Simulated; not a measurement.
The input, for the program:

```yaml
crystal:
  periodic: [false, false, false]
  atoms:
    - {symbol: C, position_ang: [0.000000, 0.000000, -2.116133]}
    - {symbol: P, position_ang: [0.000000, 0.000000, -0.520433]}
    - {symbol: H, position_ang: [0.000000, 0.000000, 2.636567]}
basis:
  gaussian: {orbitals: cc-pVDZ}
correlation: {method: sc_nevpt2, electrons: valence, active_space: {window: {electrons: 2, orbitals: 5}}}
output: {forces: true}
```

```sh
$ dft run in.yaml --threads 1 --pin off --events-out ev --progress --plain --max-ram 2393MiB
```

Task: Roughly how long does this take on 1 thread of Arm Neoverse V2, shared host, and how much host memory?

Result: 3.1 s wall and 0.14 GiB.

```
371 factors; integrals over basis functions are off by at most 1.2e-3 eV
mean field evaluation 1: about -10304.4732 eV, gradient 2.3e1 eV
mean field evaluation 2: about -10304.4788 eV, gradient 2.3e1 eV
mean field evaluation 4: about -10307.1966 eV, gradient 4.1e0 eV
mean field evaluation 8: about -10307.3012 eV, gradient 1.7e-1 eV
mean field evaluation 16: about -10307.3534 eV, gradient 2.2e-1 eV
mean field evaluation 32: about -10307.3014 eV, gradient 1.1e-1 eV
mean field evaluation 64: about -10307.3622 eV, gradient 2.4e-2 eV
mean field evaluation 96: about -10305.1271 eV, gradient 8.0e0 eV
mean field evaluation 128: about -10307.3588 eV, gradient 1.9e-6 eV
mean field -10307.35882406 eV, -378.7884502053 hartree, gradient 1.9e-6 eV, S^2 0.000000; 13 other end points of the search recorded, 0 dependent functions left out; unrestricted orbitals would lower it
reference -10307.30151968 eV, -378.7863443084 hartree; 11, 11 occupied and 26, 26 virtual orbitals, 371 factors
state -10311.79262312 eV, -378.9513893156 hartree
state -10311.79262312 eV, -378.9513893156 hartree; corrected -10317.13249609 eV, -379.1476260279 hartree
state -10311.51912255 eV, -378.9413383549 hartree
state -10311.51912255 eV, -378.9413383549 hartree; corrected -10316.63043162 eV, -379.1291754988 hartree
state -10311.79262312 eV, -378.9513893156 hartree; corrected -10317.13249609 eV, -379.1476260279 hartree
WARN: 3 active orbitals are nearly empty or full. The corrections depend on them more than the energy does, and are more stable in an active space without them
the calculation of the forces begins
Total energy: -10317.13249609 eV, -379.1476260279 hartree
Atom 0 at     0.000000     0.000000    -2.116133 Å, force    -0.000000    -0.000000     1.590039 eV/Å
Atom 1 at     0.000000     0.000000    -0.520433 Å, force     0.000000     0.000000    -1.508954 eV/Å
Atom 2 at     0.000000     0.000000     2.636567 Å, force     0.000000     0.000000    -0.081084 eV/Å
Dipole moment:    -0.000000    -0.000000     0.200750 e Å
```

Forces (eV/Å):
```
C    0.000  0.000  1.590
P    0.000  0.000 -1.509
H    0.000  0.000 -0.081
```
